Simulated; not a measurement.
Input file for the program: U-CCSD(T)/cc-pV(D+d)Z on CCl, 2S+1 = 2, a point of a bond scan (R = 5.300 Å). Files ending in .json are basis or fitting sets from the Basis Set Exchange.

Input:
```yaml
crystal:
  periodic: [false, false, false]
  atoms:
    - {symbol: C, position_ang: [-0.00000000, -0.00000000, -1.22423840]}
    - {symbol: Cl, position_ang: [0.00000000, 0.00000000, 4.07599373]}
basis:
  gaussian:
    orbitals: cc-pV_D+d_Z.json
magnetization: {spin_polarized: true, initial_magnetization: 1}
correlation: {method: ccsd_t, electrons: outside_noble_gas}
scf: {omitted_lower_state_checks: [cluster_reference]}
```

### Question
What total energy does the run end on?

### Answer
-497.3645 hartree (reference determinant -497.1580, T1 diagnostic 0.006). Its determinant has ⟨S²⟩ = 1.76, a mixture of spin states.

### Question
How many basis functions does it have, and what does it roughly cost on one machine?

### Answer
37 functions; around 7 core-seconds (rough).
